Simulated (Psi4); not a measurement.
# One shape, several levels: CH2Cl2 (dichloromethane)

We compute a comparison of 3 runs (HF/STO-3G, B3LYP/6-31G*, HSE06/aug-cc-pVDZ) of CH2Cl2 (dichloromethane). Input form: a QCSchema input.

The results are computed with Psi4 1.11.

**1. Starting point**

CH2Cl2 has 5 atoms, charge 0, and is taken as a singlet. SMILES: `ClCCl`. The C2–Cl3 distance was set to 2.643 Å, away from the relaxed value. At this shape a bond of the SMILES string is far longer than usual.

Bond lengths: Cl1–C2 1.762 Å, C2–H4 1.086 Å, C2–H5 1.086 Å. Angles: Cl1–C2–H4 108.1°, Cl1–C2–H5 108.1°, H4–C2–H5 111.4°. A long bond or contact: C2–Cl3 2.643 Å.

**2. A single-point energy at HF/STO-3G (run 1)**

File input.json:

```json
{
  "schema_name": "qcschema_input",
  "schema_version": 1,
  "molecule": {
    "schema_name": "qcschema_molecule",
    "schema_version": 2,
    "symbols": ["Cl", "C", "Cl", "H", "H"],
    "geometry": [3.43422763, -1.93173852, 1.4913454, 0.16152434, -1.44796863, 1.10873255, -0.89614592, 2.42725872, -1.8609267, -0.63956836, -3.13744048, 0.26406277, -0.64977288, -1.07707208, 2.95635558],
    "molecular_charge": 0,
    "molecular_multiplicity": 1,
    "fix_symmetry": "c1",
    "fix_com": true,
    "fix_orientation": true
  },
  "driver": "energy",
  "model": {
    "method": "scf",
    "basis": "STO-3G"
  },
  "keywords": {
    "puream": true,
    "e_convergence": 1e-09,
    "d_convergence": 1e-08,
    "scf_type": "pk"
  }
}
```

Started as:

```
$ psi4 --qcschema input.json -n 1 --memory 2200MB
```

stdout:

```text
[...]
  Running in c1 symmetry.
[...]
  Nuclear repulsion =  111.870639121437719
[...]
  Multiplicity = 1
[...]
  Nalpha       = 21
  Nbeta        = 21
[...]
    Number of basis functions: 25
[...]
   @RHF iter   1:  -947.34144048756116   -1.24604e+00   1.67210e-02 ADIIS/DIIS
[...]
   @RHF iter  12:  -947.55986321824571   -3.41061e-13   4.69525e-09 DIIS
[...]
  @RHF Final Energy:  -947.55986321824571
   => Energetics <=
    Nuclear Repulsion Energy =            111.8706391214377192
    One-Electron Energy =               -1533.9888540997189921
    Two-Electron Energy =                 474.5583517600354639
    Total Energy =                       -947.5598632182457095
[...]
 Multipole Moments:
 ------------------------------------------------------------------------------------
     Multipole            Electronic (a.u.)      Nuclear  (a.u.)        Total (a.u.)
 ------------------------------------------------------------------------------------
 L = 1.  Multiply by 2.5417464519 to convert [e a0] to [Debye]
 Dipole X            :        -43.0404006           42.8271939           -0.2132067
 Dipole Y            :          3.2420158           -4.4784809           -1.2364652
 Dipole Z            :         -2.6444924            3.5899315            0.9454391
 Magnitude           :                                                    1.5710373
[...]
```

The result, in JSON:

```text
{
 "driver": "energy",
 "model": {
  "method": "scf",
  "basis": "STO-3G"
 },
 "success": true,
 "return_result": -947.5598632182457,
 "properties": {
  "calcinfo_nbasis": 25,
  "calcinfo_nmo": 25,
  "calcinfo_nalpha": 21,
  "calcinfo_nbeta": 21,
  "calcinfo_natom": 5,
  "nuclear_repulsion_energy": 111.87063912143772,
  "return_energy": -947.5598632182457,
  "scf_one_electron_energy": -1533.988854099719,
  "scf_two_electron_energy": 474.55835176003546,
  "scf_dipole_moment": [-0.21320672477896352, -1.2364651500428083, 0.9454391180766821],
  "scf_total_energy": -947.5598632182457,
  "scf_iterations": 12
 }
}
```

It took 1.9 s on 1 thread of Intel Xeon Platinum 8259CL at 2.50GHz (Skylake/Cascade Lake), shared host; peak memory 0.18 GiB.

**3. The energy at B3LYP/6-31G(d) (spherical functions) (run 2)**

File input.json:

```json
{
 "schema_name": "qcschema_input",
 "schema_version": 1,
 "molecule": {
  "schema_name": "qcschema_molecule",
  "schema_version": 2,
  "symbols": ["Cl", "C", "Cl", "H", "H"],
  "geometry": [3.43422763, -1.93173852, 1.4913454, 0.16152434, -1.44796863, 1.10873255, -0.89614592, 2.42725872, -1.8609267, -0.63956836, -3.13744048, 0.26406277, -0.64977288, -1.07707208, 2.95635558],
  "molecular_charge": 0,
  "molecular_multiplicity": 1,
  "fix_symmetry": "c1",
  "fix_com": true,
  "fix_orientation": true
 },
 "driver": "energy",
 "model": {
  "method": "b3lyp",
  "basis": "6-31G*"
 },
 "keywords": {
  "puream": true,
  "e_convergence": 1e-09,
  "d_convergence": 1e-08,
  "scf_type": "pk",
  "dft_radial_points": 99,
  "dft_spherical_points": 590,
  "scf_properties": ["WIBERG_LOWDIN_INDICES", "DIPOLE", "QUADRUPOLE"]
 }
}
```

Started as:

```
$ psi4 --qcschema input.json -n 1 --memory 2200MB
```

stdout:

```text
[...]
  Running in c1 symmetry.
[...]
  Nuclear repulsion =  111.870639121437719
[...]
  Multiplicity = 1
[...]
  Nalpha       = 21
  Nbeta        = 21
[...]
    Number of basis functions: 54
[...]
   @RKS iter   1:  -959.53113024886852   -4.13952e-01   5.79379e-03 ADIIS/DIIS
[...]
   @RKS iter  12:  -959.60844781374249   -3.41061e-13   2.06613e-09 DIIS
[...]
  @RKS Final Energy:  -959.60844781374249
   => Energetics <=
    Nuclear Repulsion Energy =            111.8706391214377192
    One-Electron Energy =               -1545.5058512738903573
    Two-Electron Energy =                 524.4156533348811990
    DFT Exchange-Correlation Energy =     -50.3888889961710902
    Empirical Dispersion Energy =           0.0000000000000000
    VV10 Nonlocal Energy =                  0.0000000000000000
    Total Energy =                       -959.6084478137424867
[...]
 Multipole Moments:
 ------------------------------------------------------------------------------------
     Multipole            Electronic (a.u.)      Nuclear  (a.u.)        Total (a.u.)
 ------------------------------------------------------------------------------------
 L = 1.  Multiply by 2.5417464519 to convert [e a0] to [Debye]
 Dipole X            :        -42.7404847           42.8271939            0.0867092
 Dipole Y            :          3.1757536           -4.4784809           -1.3027273
 Dipole Z            :         -2.5926474            3.5899315            0.9972842
 Magnitude           :                                                    1.6429220
 L = 2.  Multiply by 1.3450342976 to convert [e a0^2] to [Debye ang]
 Quadrupole XX       :       -238.8198443          215.1367409          -23.6831034
 Quadrupole XY       :        149.1714404         -148.4533657            0.7180747
[...]
```

The result, in JSON:

```text
{
 "driver": "energy",
 "model": {
  "method": "b3lyp",
  "basis": "6-31G*"
 },
 "success": true,
 "return_result": -959.6084478137425,
 "properties": {
  "calcinfo_nbasis": 54,
  "calcinfo_nmo": 54,
  "calcinfo_nalpha": 21,
  "calcinfo_nbeta": 21,
  "calcinfo_natom": 5,
  "nuclear_repulsion_energy": 111.87063912143772,
  "return_energy": -959.6084478137425,
  "scf_one_electron_energy": -1545.5058512738904,
  "scf_two_electron_energy": 524.4156533348812,
  "scf_xc_energy": -50.38888899617109,
  "scf_dipole_moment": [0.08670917502874431, -1.3027273321882156, 0.9972841623591369],
  "scf_total_energy": -959.6084478137425,
  "scf_iterations": 12
 }
}
```

Wall time 9 s (1 thread of Intel Xeon Platinum 8259CL at 2.50GHz (Skylake/Cascade Lake), shared host); peak memory 0.58 GiB.

**4. Energy and gradient at HSE06/aug-cc-pVDZ (run 3)**

File ch2cl2.json:

```json
{
  "schema_name": "qcschema_input",
  "schema_version": 1,
  "molecule": {
    "schema_name": "qcschema_molecule",
    "schema_version": 2,
    "symbols": ["Cl", "C", "Cl", "H", "H"],
    "geometry": [3.43422763, -1.93173852, 1.4913454, 0.16152434, -1.44796863, 1.10873255, -0.89614592, 2.42725872, -1.8609267, -0.63956836, -3.13744048, 0.26406277, -0.64977288, -1.07707208, 2.95635558],
    "molecular_charge": 0,
    "molecular_multiplicity": 1,
    "fix_symmetry": "c1",
    "fix_com": true,
    "fix_orientation": true
  },
  "driver": "gradient",
  "model": {
    "method": "hse06",
    "basis": "aug-cc-pVDZ"
  },
  "keywords": {
    "puream": true,
    "e_convergence": 1e-09,
    "d_convergence": 1e-08,
    "scf_type": "pk",
    "dft_radial_points": 99,
    "dft_spherical_points": 590
  }
}
```

Started as:

```
$ psi4 --qcschema ch2cl2.json -n 1 --memory 2200MB
```

stdout:

```text
[...]
  Running in c1 symmetry.
[...]
  Nuclear repulsion =  111.870639121437719
[...]
  Multiplicity = 1
[...]
  Nalpha       = 21
  Nbeta        = 21
[...]
    Number of basis functions: 95
[...]
   @RKS iter   1:  -959.19428826281307   -3.58081e-01   4.84221e-03 ADIIS/DIIS
[...]
   @RKS iter  12:  -959.32176558767230   -8.75389e-12   3.20432e-09 DIIS
[...]
  @RKS Final Energy:  -959.32176558767230
   => Energetics <=
    Nuclear Repulsion Energy =            111.8706391214377192
    One-Electron Energy =               -1545.2793492555165358
    Two-Electron Energy =                 521.7031918345362556
    DFT Exchange-Correlation Energy =     -47.6162472881297347
    Empirical Dispersion Energy =           0.0000000000000000
    VV10 Nonlocal Energy =                  0.0000000000000000
    Total Energy =                       -959.3217655876723029
[...]
  -Total Gradient:
     Atom            X                  Y                   Z
    ------   -----------------  -----------------  -----------------
       1        0.026674207924    -0.012518057861     0.009680430657
       2       -0.028227991998    -0.001649493734     0.001161443367
       3       -0.010823201982     0.042246993963    -0.032372028589
       4        0.006160689300    -0.006938524870     0.020044599069
       5        0.006232525115    -0.021139703979     0.001484688075
[...]
```

The result, in JSON:

```text
{
 "driver": "gradient",
 "model": {
  "method": "hse06",
  "basis": "aug-cc-pVDZ"
 },
 "success": true,
 "return_result": [0.02667420792439154, -0.012518057860535566, 0.009680430656906922, -0.02822799199839752, -0.0016494937335311266, 0.0011614433668175883, -0.010823201981796583, 0.04224699396276316, -0.03237202858893353, 0.006160689300115298, -0.006938524870022417, 0.020044599069424636, 0.006232525114565325, -0.021139703978977138, 0.00148468807519328],
 "properties": {
  "calcinfo_nbasis": 95,
  "calcinfo_nmo": 95,
  "calcinfo_nalpha": 21,
  "calcinfo_nbeta": 21,
  "calcinfo_natom": 5,
  "nuclear_repulsion_energy": 111.87063912143772,
  "return_energy": -959.3217655876723,
  "return_gradient": [0.02667420792439154, -0.012518057860535566, 0.009680430656906922, -0.02822799199839752, -0.0016494937335311266, 0.0011614433668175883, -0.010823201981796583, 0.04224699396276316, -0.03237202858893353, 0.006160689300115298, -0.006938524870022417, 0.020044599069424636, 0.006232525114565325, -0.021139703978977138, 0.00148468807519328],
  "scf_one_electron_energy": -1545.2793492555165,
  "scf_two_electron_energy": 521.7031918345363,
  "scf_xc_energy": -47.616247288129735,
  "scf_dipole_moment": [0.15172145069160337, -1.2989120534555703, 0.994610154128118],
  "scf_total_energy": -959.3217655876723,
  "scf_total_gradient": [0.02667420792439154, -0.012518057860535566, 0.009680430656906922, -0.02822799199839752, -0.0016494937335311266, 0.0011614433668175883, -0.010823201981796583, 0.04224699396276316, -0.03237202858893353, 0.006160689300115298, -0.006938524870022417, 0.020044599069424636, 0.006232525114565325, -0.021139703978977138, 0.00148468807519328],
  "scf_iterations": 12
 }
}
```

Wall time 90 s (1 thread of Intel Xeon Platinum 8259CL at 2.50GHz (Skylake/Cascade Lake), shared host); peak memory 1.3 GiB.

**5. The series**

```csv
run,level,integration grid,task,energy (Eh),dipole moment (D),HOMO energy (eV),LUMO energy (eV),wall time
1,HF/STO-3G,–,energy,-947.559863,3.99,-8.87,0.89,1.9 s
2,B3LYP/6-31G* (spherical functions),99 radial × 590 angular,energy,-959.608448,4.18,-7.76,-4.56,9 s
3,HSE06/aug-cc-pVDZ,99 radial × 590 angular,gradient,-959.321766,4.18,-7.83,-4.97,90 s
```

**6. What came out**

```
                       quantity          value
            run 3: total energy  -959.32177 Eh
           run 3: dipole moment         4.18 D
             run 3: HOMO energy       -7.83 eV
             run 3: LUMO energy       -4.97 eV
           run 3: HOMO–LUMO gap        2.86 eV
run 3: largest force on an atom     2.793 eV/Å
```

The dipole moment (its size) runs from 3.99 D (HF/STO-3G) to 4.18 D (HSE06/aug-cc-pVDZ). The two ends differ in method and basis. The HOMO–LUMO gap runs from 2.86 eV (HSE06/aug-cc-pVDZ) to 9.76 eV (HF/STO-3G). Totals of different functionals can't be ranked against each other. In run 1 the basis is minimal, so the values are rough. All runs together took 1.7 min, the longest 90 s.
